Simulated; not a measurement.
A nudged elastic band was laid between two geometries of H3Si + H4Si (9 atoms, charge 0, multiplicity 2).

Computed with an electronic-structure code, UKS PBE0-D4/6-31G*.

```json
{
  "movable images": "9",
  "climbing image": "yes",
  "spring": "5.0 eV/Å²",
  "optimiser": "quadratic models (default)",
  "start path": "through a guess of the saddle point",
  "force threshold": "0.05 eV/Å",
  "iteration limit": "60",
  "end points": "relaxed"
}
```

Image 0:

```xyz
9
Properties=species:S:1:pos:R:3
Si 0.000 0.000 -0.565
H 0.000 0.000 0.925
H 1.403 0.000 -1.061
H -0.701 1.215 -1.061
H -0.701 -1.215 -1.061
Si 0.000 0.000 4.261
H -0.766 -1.193 4.719
H 1.416 -0.067 4.719
H -0.650 1.260 4.718
```

Image 10:

```xyz
9
Properties=species:S:1:pos:R:3
Si 0.001 0.000 -0.796
H -0.001 0.000 2.541
H 1.418 0.000 -1.254
H -0.709 1.228 -1.253
H -0.708 -1.228 -1.253
Si 0.000 0.000 4.030
H -0.758 -1.180 4.527
H 1.401 -0.066 4.526
H -0.643 1.247 4.527
```

Problem. Which bonds break or form, and what moves?

Solution. Bonds broken: Si1–H2. Bonds formed: H2–Si6.  The two ends are copies of one structure, up to a mirror image or an exchange of like atoms.

Problem. Give the energies along the band, and the barrier.

Solution. The forces met the threshold. The highest image is number 5 of 0 to 10, 6.0 kcal/mol above the ends, which have the same energy within 2 meV. A vibrational analysis at the climbing image gives 2 clearly imaginary modes (1119i, 54i cm⁻¹): a point of higher order. A lower path may pass nearby, or the ends, which weren't checked, may share the extra mode.

| image | path coordinate (Å) | energy (kcal/mol) | Si1–H2 (Å) | H2–Si6 (Å) |
| --- | --- | --- | --- | --- |
| 0 | 0.00 | 0.0 | 1.49 | 3.34 |
| 1 | 0.41 | 0.1 | 1.49 | 3.07 |
| 2 | 0.81 | 0.5 | 1.49 | 2.80 |
| 3 | 1.22 | 1.3 | 1.50 | 2.53 |
| 4 | 1.63 | 2.9 | 1.53 | 2.23 |
| 5 | 2.04 | 6.0 | 1.77 | 1.78 |
| 6 | 2.45 | 3.0 | 2.23 | 1.53 |
| 7 | 2.86 | 1.3 | 2.52 | 1.50 |
| 8 | 3.26 | 0.5 | 2.79 | 1.49 |
| 9 | 3.67 | 0.1 | 3.06 | 1.49 |
| 10 | 4.08 | 0.0 | 3.34 | 1.49 |

Problem. What is the geometry of the highest image?

Solution. 
```xyz
9
Properties=species:S:1:pos:R:3:forces:R:3
Si 0.000 0.000 -0.040 0.00 0.00 -0.01
H 0.000 0.000 1.730 0.00 0.00 -0.02
H 1.410 0.000 -0.525 0.00 0.00 0.01
H -0.705 1.221 -0.525 0.00 0.00 0.01
H -0.704 -1.221 -0.525 0.00 0.00 0.01
Si 0.000 0.000 3.511 0.00 0.00 -0.03
H -0.763 -1.187 3.989 -0.01 -0.01 0.01
H 1.409 -0.067 3.989 0.01 0.00 0.01
H -0.647 1.254 3.989 -0.01 0.01 0.01
```

The run took 2.3 min on 1 thread of Arm Neoverse V1, on a shared host, peak memory 0.14 GiB.
